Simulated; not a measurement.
The gradient vanishes at this geometry of CH2.

```xyz
3

C     -0.0018     0.2728    -0.0138
H     -0.9958    -0.1435    -0.0079
H      0.9975    -0.1293     0.0217
```
Charge 0, spin multiplicity 3.

Q: A frequency calculation with CAM-B3LYP/def2-TZVP, unrestricted follows. What does it show?

A: Minimum. Harmonic wavenumbers (cm⁻¹): 1056, 3149, 3383. No other multiplicity that converged ends lower. At this point <S²> = 2.01.
